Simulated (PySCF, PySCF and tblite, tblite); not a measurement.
# C3H7NS: a path driven as pyramidal inversion, and NMR exchange, part 2 of 2

PySCF and tblite. Atoms count from 0. The steps go on from the part before.

## Step 11: Shieldings, start: B3LYP/pcSseg-1

What the job is given:

```
{"job": {"kind": "nmr", "xc": "B3LYP", "basis": "pcSseg-1", "scf": {"conv": 0.001, "max_cycle": 60}, "pop": false}, "charge": 0, "multiplicity": 1}
C     -0.575860     0.827685    -0.081096
C     -1.198374    -0.579832    -0.120761
S      0.196239    -1.723012    -0.394583
C      1.426422    -0.336363    -0.114837
N      0.739653     0.745113     0.515833
H     -1.207672     1.539894     0.471118
H     -0.470448     1.207913    -1.111018
H     -1.935672    -0.681908    -0.930741
H     -1.696510    -0.824791     0.831013
H      1.811886    -0.030032    -1.099515
H      2.262425    -0.704571     0.495379
H      0.649109     0.559219     1.513181
```

Log:

```text
final grid: 93968 points
cycle   1  E = -571.4219587358  dE =  4.999e-01  |g| = 3.003e-01  |ddm| = 3.086e+00
cycle   2  E = -571.4240394012  dE = -2.081e-03  |g| = 3.157e-01  |ddm| = 6.929e-01
cycle   3  E = -571.4458106010  dE = -2.177e-02  |g| = 6.507e-02  |ddm| = 3.280e-01
cycle   4  E = -571.4466466308  dE = -8.360e-04  |g| = 2.133e-02  |ddm| = 8.934e-02
converged SCF energy = -571.4466466308

GIAO shielding tensors (ppm)
atom      isotropic    diamagn.    paramagn.     s11        s22        s33       span
  0 C      123.340     245.177    -121.837     78.786    132.898    158.336     79.549
  1 C      138.518     249.675    -111.157    101.866    153.200    160.489     58.622
  2 S      456.794    1055.896    -599.103    228.046    423.922    718.412    490.367
  3 C      116.139     246.690    -130.550     60.176    132.828    155.414     95.238
  4 N      187.217     319.822    -132.605    165.260    182.389    214.003     48.744
  5 H       28.051      29.199      -1.148     23.106     26.507     34.540     11.434
  6 H       29.094      29.768      -0.674     23.107     27.333     36.842     13.734
  7 H       28.597      29.444      -0.848     23.526     26.300     35.964     12.438
  8 H       28.958      30.147      -1.189     23.074     26.835     36.966     13.892
  9 H       27.439      29.100      -1.661     20.601     26.378     35.338     14.737
 10 H       27.245      28.815      -1.570     22.055     25.945     33.737     11.682
 11 H       31.031      32.881      -1.850     22.816     29.093     41.184     18.368
```

Wall time 5.7 s (1 thread of Arm Neoverse V2, shared host); peak memory 0.59 GiB.

Key values: HOMO -6.04 eV, LUMO 0.62 eV; dipole 1.79 D.

The input is unsound on purpose (SCF threshold far too loose), so these values are not to be used.

## Step 12: Single-point energy, saddle of leg 1: B3LYP/pcSseg-1

What the job is given:

```
{"job": {"kind": "sp", "xc": "B3LYP", "basis": "pcSseg-1", "scf": {"conv": 0.001, "max_cycle": 60}, "pop": false}, "charge": 0, "multiplicity": 1}
C     -0.641100     0.802155    -0.038006
C     -1.225847    -0.604892    -0.177173
S      0.177759    -1.647565    -0.691425
C      1.421054    -0.421898    -0.058802
N      0.652888     0.611560     0.533544
H     -1.262809     1.431833     0.618129
H     -0.617210     1.287372    -1.037958
H     -2.013218    -0.666985    -0.942310
H     -1.626575    -0.960365     0.784503
H      2.025679    -0.120011    -0.938675
H      2.092358    -0.898620     0.674293
H      1.017022     1.187416     1.273880
```

Log:

```text
final grid: 93968 points
cycle   1  E = -571.4083138097  dE =  5.521e-01  |g| = 3.180e-01  |ddm| = 3.114e+00
cycle   2  E = -571.4017744460  dE =  6.539e-03  |g| = 3.871e-01  |ddm| = 7.182e-01
cycle   3  E = -571.4344171838  dE = -3.264e-02  |g| = 5.524e-02  |ddm| = 3.834e-01
cycle   4  E = -571.4350677549  dE = -6.506e-04  |g| = 2.121e-02  |ddm| = 9.819e-02
converged SCF energy = -571.4350677549
```

Wall time 2.2 s (1 thread of Arm Neoverse V2, shared host); peak memory 0.56 GiB.

Key values: HOMO -5.87 eV, LUMO 0.74 eV; dipole 2.57 D.

The input is unsound on purpose (SCF threshold far too loose), so these values are not to be used.

## Step 13: Shieldings, end: B3LYP/pcSseg-1

What the job is given:

```
{"job": {"kind": "nmr", "xc": "B3LYP", "basis": "pcSseg-1", "scf": {"conv": 0.001, "max_cycle": 60}, "pop": false}, "charge": 0, "multiplicity": 1}
C     -0.636966     0.759275     0.025338
C     -1.232113    -0.619878    -0.207281
S      0.192642    -1.664551    -0.671878
C      1.391445    -0.436222    -0.018082
N      0.598057     0.505784     0.733564
H     -1.305558     1.385706     0.637617
H     -0.496279     1.266878    -0.954681
H     -1.973472    -0.628732    -1.018599
H     -1.692577    -1.010838     0.711898
H      1.929972     0.003216    -0.883366
H      2.124701    -0.943052     0.629151
H      1.117994     1.356445     0.934276
```

Log:

```text
final grid: 93968 points
cycle   1  E = -571.4135987884  dE =  5.276e-01  |g| = 3.178e-01  |ddm| = 3.108e+00
cycle   2  E = -571.4085015021  dE =  5.097e-03  |g| = 3.750e-01  |ddm| = 7.432e-01
cycle   3  E = -571.4396381775  dE = -3.114e-02  |g| = 6.157e-02  |ddm| = 3.849e-01
cycle   4  E = -571.4404198887  dE = -7.817e-04  |g| = 1.887e-02  |ddm| = 8.628e-02
converged SCF energy = -571.4404198887

GIAO shielding tensors (ppm)
atom      isotropic    diamagn.    paramagn.     s11        s22        s33       span
  0 C      126.232     245.466    -119.233    101.381    121.867    155.449     54.067
  1 C      141.539     247.513    -105.973    113.490    151.375    159.753     46.262
  2 S      471.520    1055.301    -583.781    268.187    415.470    730.902    462.715
  3 C      122.660     245.273    -122.613     90.824    119.587    157.570     66.746
  4 N      201.409     318.419    -117.009    146.610    186.433    271.185    124.575
  5 H       28.116      29.025      -0.909     23.841     25.790     34.717     10.876
  6 H       28.843      29.904      -1.061     23.457     26.989     36.083     12.625
  7 H       28.863      28.896      -0.033     24.034     26.407     36.148     12.114
  8 H       28.504      29.108      -0.604     22.674     26.308     36.529     13.855
  9 H       27.486      29.076      -1.590     21.332     26.205     34.920     13.588
 10 H       27.317      28.168      -0.851     22.670     25.150     34.132     11.462
 11 H       30.772      31.624      -0.852     21.400     28.912     42.004     20.604
```

It took 5.6 s on 1 thread of Arm Neoverse V2, shared host; peak memory 0.59 GiB.

In short: HOMO -6.01 eV, LUMO 0.69 eV; dipole 2.39 D.

The input is unsound on purpose (SCF threshold far too loose), so these values are not to be used.

## Step 14: Second level: B3LYP/pcSseg-1 + D3(BJ)

What the job is given:

```
{"job": {"smiles": "C1CSCN1", "charge": 0, "mult": 1, "motion": "inversion", "what": "nitrogen in a ring", "atoms": [4], "drives": [{"terms": [["t", [11, 3, 0, 4], 0.3333333333333333], ["t", [3, 0, 11, 4], 0.3333333333333333], ["t", [0, 11, 3, 4], 0.3333333333333333]], "neg": true, "n": 8}], "study": "path", "level": {"kind": "nmr", "xc": "B3LYP", "basis": "pcSseg-1", "bad": "SCF threshold far too loose", "scf": {"conv": 0.001, "max_cycle": 60}}, "fields": [90, 270, 300], "first": 1, "seed": 168, "refine": {"xc": "PBE0", "basis": "def2-SVP"}, "kind": "pathvar"}, "charge": 0, "multiplicity": 1}
C     -0.571310     0.832215    -0.082142
C     -1.200302    -0.571623    -0.124111
S      0.194528    -1.724439    -0.359187
C      1.420286    -0.326644    -0.111007
N      0.734497     0.734616     0.529276
H     -1.198412     1.534189     0.467591
H     -0.433393     1.200045    -1.102943
H     -1.904228    -0.690490    -0.943925
H     -1.691117    -0.823080     0.816964
H      1.744929    -0.023684    -1.107702
H      2.261941    -0.700235     0.465389
H      0.643777     0.558443     1.525770
```

Log:

```text
stationary points (kcal/mol above the start)
  n  kind          group   xTB      DFT    lowest mode
  0  minimum      C1       0.00     0.00     126.6
  1  saddle       C1       7.94     7.48    -642.2
  2  minimum      C1       4.72     4.05     110.0

GFN2-xTB energies: T/K, barrier G, reaction G (kcal/mol), k forward, k back (1/s)
 150.00     6.54     4.15        934   1.05e+09
 200.00     6.52     4.14   3.09e+05   1.03e+10
 250.00     6.51     4.12   1.05e+07   4.22e+10
 298.15     6.51     4.11   1.05e+08   1.08e+11
 350.00     6.51     4.09   6.31e+08   2.26e+11
 400.00     6.51     4.08    2.3e+09   3.88e+11
 500.00     6.55     4.05   1.44e+10   8.43e+11

PBE0-D3(BJ)/def2-SVP energies: T/K, barrier G, reaction G (kcal/mol), k forward, k back (1/s)
 150.00     5.33     3.20   5.28e+04   2.42e+09
 200.00     5.32     3.18   6.37e+06   1.93e+10
 250.00     5.31     3.17   1.18e+08   6.98e+10
 298.15     5.31     3.15   8.03e+08   1.65e+11
 350.00     5.30     3.14   3.55e+09   3.24e+11
 400.00     5.31     3.12   1.05e+10   5.32e+11
 500.00     5.34     3.09   4.81e+10   1.08e+12

B3LYP/pcSseg-1 + D3(BJ) energies: T/K, barrier G, reaction G (kcal/mol), k forward, k back (1/s)
 150.00     6.08     3.48   4.27e+03   5.04e+08
 200.00     6.07     3.47   9.66e+05   5.93e+09
 250.00     6.06     3.45   2.62e+07   2.72e+10
 298.15     6.05     3.44   2.26e+08   7.47e+10
 350.00     6.05     3.42   1.21e+09   1.65e+11
 400.00     6.06     3.40   4.07e+09   2.95e+11
 500.00     6.09     3.38   2.26e+10   6.77e+11
```

Wall time 2.4 min (1 thread of Arm Neoverse V2, shared host); peak memory 0.61 GiB. This counts the runs that the step sums up.

This level is unsound on purpose: SCF threshold far too loose. Its values are not to be used.

Barriers by level (kcal/mol; entropies in cal/(mol K)). Zero-point and thermal terms come from xTB in every row. ΔG‡ leaves symmetry out; the rate counts one path; effective ΔG‡, where given, is the barrier that would give that rate by Eyring's equation alone:

```
                  level   ΔE‡  with zero-point   ΔH‡  ΔS‡  ΔG‡ (298 K)  ΔE of reaction  k at 298 K (1/s)  effective ΔG‡
               GFN2-xTB  7.94             6.56  6.56  0.2         6.51            4.72             1e+08           6.51
   PBE0-D3(BJ)/def2-SVP  6.73             5.36  5.36  0.2         5.31            3.77             8e+08           5.31
B3LYP/pcSseg-1 + D3(BJ)  7.48             6.11  6.11  0.2         6.05            4.05           2.3e+08           6.05
```

## Step 15: What came out

This closing draws on all 2 parts.

```
                         quantity                             value
barrier (B3LYP/pcSseg-1 + D3(BJ))  ΔE‡ 7.5, ΔG‡(298 K) 6.0 kcal/mol
               barrier (GFN2-xTB)                  ΔE‡ 7.9 kcal/mol
                    rate at 298 K                       2.3e+08 s⁻¹
                  end of the path       4.1 kcal/mol from the start
```

What this shows: DFT puts the top 7.5 kcal/mol above the start (xTB: 7.9); the rate from the DFT barrier is 2.3e+08 s⁻¹ at 298 K. An error of 1.4 kcal/mol changes that rate tenfold.
